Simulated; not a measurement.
Ideal-gas functions of AlH₆PSi, SMILES `[SiH3][AlH][PH2]` at 800 K and 1 bar, from a frequency run at PBE0-D4/def2-TZVP.

Molar mass 92.09 g/mol, point group C1 (symmetry number 1), electronic degeneracy 1, moments of inertia 42.185, 288.194, 321.176 u Å². Harmonic wavenumbers (cm⁻¹, unscaled): 34, 91, 143, 335, 343, 400, 415, 452, 529, 565, 678, 859, 933, 939, 1084, 1909, 2191, 2200, 2208, 2407, 2421.

Use S(trans) = R[1.5 ln M + 2.5 ln T − 1.1517]; rotational temperatures θ = 24.2544 K / I; S(rot) = R[ln(√π/σ · √(T³/θAθBθC)) + 1.5]; for each mode x = 1.438777 ν̃/T, S = R[x/(eˣ − 1) − ln(1 − e⁻ˣ)] and H = RT x/(eˣ − 1); 1 cm⁻¹ = 0.0119627 kJ/mol; R = 8.31446 J/(mol·K).

Question: By hand: the entropy, in J/(mol·K).

Answer: Translation 185.8. Rotation: θ = 0.575, 0.0842, 0.0755 K, giving 123.9. Vibration, mode by mode: 31.55, 23.37, 19.63, 12.65, 12.46, 11.23, 10.94, 10.26, 9.04, 8.53, 7.16, 5.48, 4.92, 4.88, 3.97, 1.23, 0.81, 0.80, 0.79, 0.59, 0.58, in all 180.9. Electronic 0.0. Sum 490.6 J/(mol·K).

Question: By hand: H − E and G − E in kJ/mol, counted from the electronic energy.

Answer: Zero-point energy ½ × 21136 × 0.0119627 = 126.4; thermal vibration 65.7; translation, rotation and pV give 4 RT = 26.6. H − E = 218.7 kJ/mol, and G − E = 218.7 − 800 × 490.6/1000 = -173.8 kJ/mol.

Vibration gives 37 % of the entropy, 74.6 J/(mol·K) of it from the modes under 150 cm⁻¹: soft modes count most, and the harmonic formula is weakest for them. The sum counts one conformer and one mirror image; others add a mixing term.

Wall times of runs on this molecule (9 atoms): PBE0-D4/def2-TZVP relaxation, 1.9 min; PBE0-D4/def2-TZVP vibrational analysis, 1.9 min. They ran on 2 threads of Arm Neoverse V1. The hosts were shared with other jobs. The program was a development build.
